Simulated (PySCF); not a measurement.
Molecule: `CCC[N+](=O)[O-]`, C₃H₇NO₂.

Structure with atom numbers: `[CH3:1][CH2:2][CH2:3][N+:4](=[O:5])[O-:6]`. Each H is labelled by its parent atom.

Geometry PBE0-D3(BJ)/def2-SVP throughout; GIAO in PySCF 2.14.0 with density-fitted response routines, gas phase, one conformer, non-relativistic; equivalent atoms averaged; basis pcSseg-1.

For orientation, LC-wPBE gives these shifts δ (against TMS, NH3, H2O at the same level): C3 77.5, C2 19.8, C1 11.5, N4 416.4, O5/O6 661.9, H(C3) 3.92, H(C2) 1.75, H(C1) 0.97 ppm.

A run gave: C3 77.2, C2 21.4, C1 12.4, N4 448.7, O5/O6 688.0, H(C3) 3.98, H(C2) 1.83, H(C1) 1.02 ppm (shifts δ (against TMS, NH3, H2O at the same level)).

Which functional was used in that run?
A. B97-2
B. WP04
C. BHandHLYP
D. CAM-B3LYP
E. wB97X-D

Results:

C. N4 tells them apart best: BHandHLYP gives 448.7, B97-2 gives 402.3, CAM-B3LYP gives 428.2, WP04 gives 411.1, wB97X-D gives 417.5 ppm.

Run times: 6 timed runs behind this (inputs of 13 atoms) needed 8 to 16 s of wall time each (median 9.4 s), on one thread of Arm Neoverse V2. The hosts were shared with other jobs, which can slow a run.
